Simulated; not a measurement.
Born–Oppenheimer molecular dynamics of BClH3N (6 atoms, charge 0, multiplicity 1). It starts at the highest image of a converged band. Of that band: Neighbouring images differ by up to 1.6 eV, so the band resolves the path poorly. A vibrational analysis at the climbing image gives 2 clearly imaginary modes (1341i, 121i cm⁻¹): a point of higher order, so a lower path passes nearby.

Method: RKS B3LYP-D4/def2-SVP.

| Property | Result |
| --- | --- |
| ensemble | NVE (velocity Verlet) |
| time step | 0.5 fs |
| steps asked | 200 |
| starting velocities drawn for | 100 K |
| seed | 4773 |

First frame:

```xyz
6
Properties=species:S:1:pos:R:3
B -0.369 0.006 0.096
H -0.399 0.647 -1.192
N 0.918 -0.255 0.290
H 0.483 0.398 -0.946
Cl -2.020 -0.086 0.685
H 1.386 -0.711 1.067
```

(1) What does the run give?

(2) What happens to the structure?

(3) How do temperature and energy run in time?

Results:

(1) The run went to its last step.

| Property | Result |
| --- | --- |
| steps done | 200 |
| time covered | 100 fs |
| mean temperature over the second half | 3338 K |
| spread of the potential energy over the second half | 85.2 meV per atom |
| mean potential energy of the second half above the start | -279.9 meV per atom |

The conserved energy wandered by up to 5.3 meV per atom (net -0.2 meV per atom), which is poor conservation. The system heated up, since it started high on the potential surface and ran downhill. A run of 0.1 ps of so small a system gives no equilibrium averages. The orbitals stay closed-shell, which can raise the energy where a bond breaks towards radicals; this wasn't checked here.

(2) The step under study would form H2–H4 and break B1–H2, N3–H4. These pairs go: H2–H4 0.95 → 2.04 Å, B1–H2 1.44 → 1.25 Å, N3–H4 1.46 → 1.20 Å. In the last frame they stand as before the step (other bonds may differ from the relaxed reactants and products). These pairs come and go: their bonding changes 18 times, last at 100 of 100 fs, so the outcome isn't settled. Also parted: B1–H4 1.40 → 2.15 Å. It ends as one piece, BClH3N. Pairs count as bonded within 1.25 times the sum of covalent radii (0.12 Å more for H–H). Another seed would give other details.

(3) 
| time (fs) | T (K) | potential energy less start (eV) | conserved less start (meV/atom) |
| --- | --- | --- | --- |
| 0.0 | 100 | 0.000 | 0.00 |
| 3.0 | 70 | 0.016 | 0.02 |
| 6.0 | 41 | 0.031 | 0.02 |
| 9.0 | 39 | 0.032 | 0.01 |
| 12.0 | 23 | 0.040 | 0.03 |
| 15.0 | 41 | 0.031 | 0.02 |
| 18.0 | 69 | 0.016 | 0.01 |
| 21.0 | 78 | 0.012 | 0.04 |
| 24.0 | 252 | -0.078 | 0.13 |
| 27.0 | 1434 | -0.687 | 0.44 |
| 30.0 | 4204 | -2.122 | -0.01 |
| 33.0 | 3985 | -2.012 | -0.52 |
| 36.0 | 2069 | -1.016 | 0.32 |
| 39.0 | 4443 | -2.256 | -1.76 |
| 42.0 | 3781 | -1.913 | -1.70 |
| 45.0 | 3259 | -1.633 | 0.12 |
| 48.0 | 3249 | -1.626 | 0.24 |
| 51.0 | 3028 | -1.502 | 2.06 |
| 54.0 | 4203 | -2.127 | -0.93 |
| 57.0 | 1911 | -0.934 | 0.35 |
| 60.0 | 3360 | -1.702 | -2.65 |
| 63.0 | 2859 | -1.448 | -3.60 |
| 66.0 | 2060 | -1.011 | 0.37 |
| 69.0 | 3157 | -1.581 | -0.13 |
| 72.0 | 3013 | -1.493 | 2.23 |
| 75.0 | 3995 | -2.020 | -0.94 |
| 78.0 | 1927 | -0.942 | 0.52 |
| 81.0 | 3627 | -1.850 | -4.43 |
| 84.0 | 4617 | -2.355 | -3.20 |
| 87.0 | 2858 | -1.426 | 0.11 |
| 90.0 | 4502 | -2.280 | -0.62 |
| 93.0 | 3350 | -1.659 | 3.61 |
| 96.0 | 4534 | -2.297 | -0.73 |
| 99.0 | 2580 | -1.279 | 0.47 |

Run time: 4.8 min on 1 thread of Arm Neoverse V1, on a shared host, peak memory 0.11 GiB.
